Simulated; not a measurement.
## Worked example: correlation energy of HCN⁺, quartet

Geometry: that of the HCN, triplet, kept fixed.

```
atom   x (Å)    y (Å)    z (Å)
   N  0.0000   0.0792   0.6323
   C  0.0000  -0.1496  -0.6235
   H  0.0000   0.6827  -1.3569
```

Basis cc-pVTZ. Correlated methods freeze the noble-gas cores, which leaves 9 electrons in 72 orbitals. Prefix R: restricted or restricted open-shell reference; prefix U: unrestricted.

Full CI isn't at hand for all of this; UCCSDT(Q) serves as the reference, and is uncertain by the last step of the cluster series or more.

UCCSD has a T1 diagnostic of 0.031 and a largest doubles amplitude of 0.04.

Runs differ by some tens of microhartree through their thresholds and, for an open shell, their frozen cores, so steps under 0.03 kcal/mol mean nothing.

| level | total energy (hartree) |
| --- | --- |
| UHF | -92.374881 |
| UMP2 | -92.585554 |
| UCCSD | -92.616823 |
| UCCSD(T) | -92.624926 |
| UCCSDT | -92.626218 |
| UCCSDT(Q) | -92.626558 |

Q: What is the correlation energy at UCCSDT(Q), and what share of it do UMP2 and UCCSDT recover?

A: E(corr) = -92.626558 − (-92.374881) = -0.251677 hartree = -6.848 eV. UMP2: -0.210673 / -0.251677 = 83.71 %. UCCSDT: -0.251337 / -0.251677 = 99.86 %.

Q: By how many kcal/mol does UCCSD(T) miss UCCSDT(Q) (1 hartree = 627.509 kcal/mol), and which steps make up the rest?

A: -92.624926 − (-92.626558) = 0.001632 hartree = 1.02 kcal/mol. Steps: UCCSDT − UCCSD(T) = -0.81, UCCSDT(Q) − UCCSDT = -0.21 kcal/mol. Differences between like states or geometries often cancel part of this.

Time and hardware: 82 timed runs behind this (inputs of 3 atoms) took 0.25 to 33 s of wall time each (median 2.9 s), on 1 to 2 threads of AMD EPYC 7R13, plus one NVIDIA H100 GPU for 16 of the runs. Of these: CCSD(T)/cc-pVTZ (10 runs), 1 to 33 s each on one thread; CCSDT(Q)/cc-pVTZ (10 runs), 3 to 10 s each on one NVIDIA H100 GPU, with 2 threads. Each time covers all that its run computed. The hosts and some GPUs were shared, so the times are rough. The program was a development build.
